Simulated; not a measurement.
Input file:

```yaml
crystal:
  periodic: [false, false, false]
  atoms:
    - {symbol: N, position_ang: [0.000000, 0.000000, 0.000000]}
    - {symbol: C, position_ang: [0.000000, 0.000000, 1.648000]}
basis:
  gaussian: {orbitals: cc-pVDZ}
magnetization: {spin_polarized: true, initial_magnetization: 3}
hamiltonian: {xc: {name: PBE}}
output: {orbitals: {seedname: orbitals}}
```

```sh
$ dft run in.yaml --threads 1 --pin off --events-out ev --progress --plain --max-ram 2393MiB
```

Log:

```
273 factors; integrals over basis functions are off by at most 1.3e-3 eV
mean field evaluation 1: about -2513.7777 eV, gradient 8.8e0 eV
mean field evaluation 2: about -2514.0997 eV, gradient 4.5e0 eV
mean field evaluation 4: about -2514.2236 eV, gradient 1.2e0 eV
mean field evaluation 8: about -2514.2290 eV, gradient 2.2e-3 eV
mean field evaluation 16: about -2514.2247 eV, gradient 6.0e-1 eV
mean field evaluation 32: about -2513.7777 eV, gradient 8.8e0 eV
mean field evaluation 64: about -2514.1445 eV, gradient 3.6e0 eV
mean field evaluation 96: about -2514.1786 eV, gradient 4.8e-1 eV
mean field -2514.22906639 eV, -92.3962139841 hartree, gradient 4.1e-6 eV, S^2 3.762243; 15 other end points of the search recorded, 0 dependent functions left out
reference -2514.22908120 eV, -92.3962145283 hartree; 8, 5 occupied and 20, 23 virtual orbitals, 273 factors
Total energy: -2514.22908120 eV, -92.3962145283 hartree
```

Ran on 1 thread of Intel Xeon Platinum 8375C, shared host: 2.1 s wall, 0.08 GiB peak host memory.
